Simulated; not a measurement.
**Worked example: the barrier**

An elementary step of C$_{2}$H$_{6}$N$_{2}$, singlet (C₂H₆N₂ (CC(=N)N) → C₂H₆N₂ (CC(=N)N); bonds formed: H1–N5; bonds broken: H1–N2). “Start” is the structure reached by relaxing down from the saddle towards the reactants; PBE0-D4/def2-TZVP structures. The saddle:

H1  (-1.243, -0.461, 1.391)
N2  (0.086, -0.616, 1.380)
C3  (-0.183, -0.084, 0.202)
C4  (0.781, 0.290, -0.869)
N5  (-1.494, 0.078, 0.190)
H6  (0.997, -0.529, 1.807)
H7  (1.695, -0.300, -0.806)
H8  (0.336, 0.155, -1.855)
H9  (1.041, 1.346, -0.766)
H10  (-2.015, 0.121, -0.674)
(Å)

Basis: def2-TZVPP and def2-QZVPP; cores frozen in the correlated methods.

Energies in eV:

| quantity | saddle | start |
| --- | --- | --- |
| Hartree–Fock, triple zeta (X = 3) | -5118.73952 | -5121.31427 |
| Hartree–Fock, quadruple zeta (X = 4) | -5118.98548 | -5121.56425 |
| MP2 correlation, X = 3 | -21.10207 | -20.47299 |
| MP2 correlation, X = 4 | -22.50830 | -21.86406 |
| CCSD(T) correlation, X = 3 | -22.67465 | -22.12830 |

Q: Work out the barrier at the basis limit: extrapolate Hartree–Fock as E(X) = E∞ + A exp(−7.88 √X) and the MP2 correlation as E(X) = E∞ + B X^−2.97 (the exponents that Neese and Valeev fitted for def2-TZVPP and QZVPP), then add CCSD(T) − MP2 in triple zeta.

A: Each step is linear, so take the differences first (saddle − start): Hartree–Fock 2.57475 (X = 3) and 2.57877 (X = 4); MP2 correlation -0.62908 and -0.64424; CCSD(T) correlation -0.54635.
Two points give E∞ = E(4) + w [E(4) − E(3)], with w = 1/(exp(7.88 (2 − √3)) − 1) = 0.1377 for Hartree–Fock and w = 1/((4/3)^2.97 − 1) = 0.7407 for the correlation.
Hartree–Fock: 2.57877 + 0.1377 × 0.00402 = 2.5793 eV.
MP2 correlation: -0.64424 + 0.7407 × (-0.01516) = -0.6555 eV.
CCSD(T) − MP2: -0.54635 − (-0.62908) = 0.0827 eV.
Sum: 2.5793 + (-0.6555) + 0.0827 = 2.0065 eV, or 46.27 kcal/mol. Plain CCSD(T) in triple zeta gives 2.0284 eV, so the larger basis shifts the result by -0.0219 eV.

The T1 diagnostic stays at or below 0.017.

For scale, one of the runs: CCSD(T)/def2-TZVPP, 208 basis functions, launched by `dft run in.yaml --threads 4 --pin off --events-out ev --progress --plain --max-ram 9574MiB`. Hardware: 4 CPU threads of a Oxide Virtual Turin-like, shared host. Wall time 52 s; peak host memory 3 GiB.
